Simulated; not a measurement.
Input file:

```yaml
crystal:
  periodic: [false, false, false]
  atoms:
    - {symbol: Al, position_ang: [0.000000, 0.000000, 0.000000]}
    - {symbol: P, position_ang: [0.000000, 0.000000, 1.958000]}
basis:
  gaussian: {orbitals: cc-pVDZ}
total_charge: 1
magnetization: {spin_polarized: true, initial_magnetization: 3}
correlation: {method: ccsdt_q, electrons: outside_noble_gas}
accuracy: high
output: {forces: true}
```

```sh
$ dft run in.yaml --threads 1 --pin off --events-out ev --progress --plain --max-ram 2393MiB
```

Log:

```
691 factors; integrals over basis functions are off by at most 3.8e-9 eV
mean field evaluation 1: about -15844.6505 eV, gradient 8.5e0 eV
mean field evaluation 2: about -15844.8349 eV, gradient 8.5e0 eV
mean field evaluation 4: about -15845.6043 eV, gradient 1.3e0 eV
mean field evaluation 8: about -15845.6822 eV, gradient 3.0e-1 eV
mean field evaluation 16: about -15845.6879 eV, gradient 4.1e-6 eV
mean field evaluation 32: about -15844.5412 eV, gradient 5.0e0 eV
mean field evaluation 64: about -15843.7382 eV, gradient 4.4e-1 eV
mean field -15845.68785539 eV, -582.3182880927 hartree, gradient 2.4e-8 eV, S^2 3.761966; 5 other end points of the search recorded, 0 dependent functions left out
determinant -15845.68785539 eV, -582.3182880927 hartree, with singles and doubles -15848.98096119 eV, -582.4393074987 hartree
determinant -15843.74249602 eV, -582.2467974544 hartree, with singles and doubles -15846.90599717 eV, -582.3630539772 hartree
10 core orbitals not correlated: weight in the atoms' cores, before any rotation towards them, 1.000 or more for the frozen orbitals, at most 0.000 for the correlated occupied ones
reference -15845.68785539 eV, -582.3182880927 hartree; 5, 2 occupied and 21, 24 virtual orbitals, 691 factors
second order -2.58750028 eV of doubles, -0.00000000 eV of singles
cycle   1  -3.05407351 eV  change   -4.7e-1 eV  update   7.4e-2
cycle   2  -3.34359327 eV  change   -2.9e-1 eV  update   3.9e-2
cycle   3  -3.42332478 eV  change   -8.0e-2 eV  update   2.5e-2
...
cycle  16  -3.44085329 eV  change   -1.6e-7 eV  update   3.3e-7
cycle  17  -3.44085365 eV  change   -3.7e-7 eV  update   1.5e-7
cycle  18  -3.44085370 eV  change   -5.0e-8 eV  update   5.2e-8
cycle  19  -3.44085372 eV  change   -2.0e-8 eV  update   2.7e-8
cycle  20  -3.44085371 eV  change    1.6e-8 eV  update   2.7e-8
cycle  21  -3.44085371 eV  change  -8.2e-10 eV  update   1.1e-8
cycle  22  -3.44085370 eV  change    8.4e-9 eV  update   5.9e-9
cycle  23  -3.44085370 eV  change    3.9e-9 eV  update   2.7e-9
cycle  24  -3.44085369 eV  change    2.6e-9 eV  update   1.3e-9
cycle  25  -3.44085369 eV  change   6.7e-11 eV  update  4.8e-10
perturbative correction -0.00858152 eV, -0.0003153650 hartree
the calculation of the forces begins
Total energy: -15849.13729060 eV, -582.4450524986 hartree
Atom 0 at     0.000000     0.000000     0.000000 Å, force    -0.000000     0.000000    -8.950700 eV/Å
Atom 1 at     0.000000     0.000000     1.958000 Å, force     0.000000    -0.000000     8.950700 eV/Å
Dipole moment:     0.000000    -0.000000    -0.475361 e Å
```

Forces (eV/Å):
```
Al   0.000  0.000 -8.951
P    0.000  0.000  8.951
```

Ran on 1 thread of Arm Neoverse V2, shared host: 22 s wall, 0.39 GiB peak host memory.
